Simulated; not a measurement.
The input, for the program:

```yaml
crystal:
  periodic: [false, false, false]
  atoms:
    - {symbol: Ge, position_ang: [0.083380, 0.061812, 1.224760]}
    - {symbol: As, position_ang: [-0.081494, -0.064857, -1.173972]}
    - {symbol: H, position_ang: [-0.004874, -1.344635, 1.944101]}
    - {symbol: H, position_ang: [1.179982, 0.864998, -1.421976]}
    - {symbol: H, position_ang: [-1.126571, 0.845865, -1.524859]}
basis:
  gaussian: {orbitals: def2-SVP, fitting: {mean_field: def2-universal-jkfit}}
magnetization: {spin_polarized: true, initial_magnetization: 2}
correlation: {method: mp2, electrons: outside_noble_gas}
```

```sh
$ dft run in.yaml --threads 1 --pin off --events-out ev --progress --plain --max-ram 2393MiB
```

Q: Roughly how long does this take on 1 thread of Arm Neoverse V1, shared host, and how much host memory?

A: 1.8 s wall and 0.16 GiB.

```
586 factors; integrals over basis functions are off by at most 4.1e-1 eV
mean field evaluation 1: about -117299.4738 eV, gradient 8.1e0 eV
mean field evaluation 2: about -117300.3229 eV, gradient 3.2e0 eV
mean field evaluation 4: about -117300.5446 eV, gradient 7.3e-1 eV
mean field evaluation 8: about -117300.5732 eV, gradient 1.5e-5 eV
mean field -117300.57323719 eV, -4310.7165572824 hartree, gradient 1.9e-6 eV, S^2 2.019077; 0 other end points of the search recorded, 0 dependent functions left out
28 core orbitals not correlated: weight in the atoms' cores, before any rotation towards them, 1.000 or more for the frozen orbitals, at most 0.000 for the correlated occupied ones
reference -117300.57323719 eV, -4310.7165572824 hartree; 7, 5 occupied and 44, 46 virtual orbitals, 586 factors
second order -4.82112576 eV of doubles, -0.00000000 eV of singles
Total energy: -117305.39436295 eV, -4310.8937303862 hartree
```
